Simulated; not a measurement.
# Two structures, one formula

The two ends of one reaction step of CH₃FOS, singlet (PBE0-D4/def2-TZVP).

A:

```xyz
7
angstrom
H -0.8229 -1.3807 -0.0565
S 1.1262 -0.9952 -0.5164
C 0.8752 0.5714 -0.1245
H 1.6822 1.3000 -0.1977
O -0.2248 1.1281 0.2943
H -0.9472 0.4581 0.3562
F -1.6888 -1.0817 0.2447
```

B:

H1  (-0.157, -1.429, -0.251)
S2  (1.110, -1.041, -0.521)
C3  (0.857, 0.630, -0.108)
H4  (1.775, 1.224, -0.239)
O5  (-0.168, 1.140, 0.281)
H6  (-1.435, 0.127, 0.423)
F7  (-1.982, -0.651, 0.414)
(Å)

Basis: def2-TZVPP; cores frozen in the correlated methods. B3LYP uses VWN-RPA correlation.

Task: Which structure is lower at CCSD(T), and by how much? (Judge from chemistry; the value comes from the calculation.)

Result: By the calculation: B, by 0.041 eV (electronic energy, against the other); a gap this small isn't resolved in one triple-zeta basis. By their contacts, A is a complex of CH₂OS ([OH][CH][S]) + HF and B is a complex of CH₂OS ([O][CH][SH]) + HF.

Task: Do the other methods give the same order? (Judge from chemistry; the calculation decides.)

Result: Computed: Not all: SPW92, PBE-D4, PBE0-D4, r2SCAN0-D4 give the other order.

```
      method  E(B) − E(A) (eV)
       SPW92             0.141
      PBE-D4             0.004
     BLYP-D4            -0.061
   r2SCAN-D4            -0.006
      B97M-V            -0.055
     PBE0-D4             0.006
    B3LYP-D4            -0.049
  r2SCAN0-D4             0.003
    BHLYP-D4            -0.062
CAM-B3LYP-D4            -0.044
     wB97X-V            -0.064
     wB97M-V            -0.013
      B2PLYP            -0.043
    PBE-QIDH            -0.002
  RPA on PBE            -0.057
          HF            -0.173
         MP2            -0.018
        CCSD            -0.074
     CCSD(T)            -0.041
```

The T1 diagnostic stays at or below 0.017.

Labels in which every atom is bracketed show which atoms are joined, not bond orders.

For scale, one of the runs: CCSD(T)/def2-TZVPP, 177 basis functions, launched by `dft run in.yaml --threads 2 --pin off --events-out ev --progress --plain --max-ram 4352MiB`. Hardware: 2 CPU threads of an Arm Neoverse V2, shared host. Wall time 40 s; peak host memory 1.7 GiB.
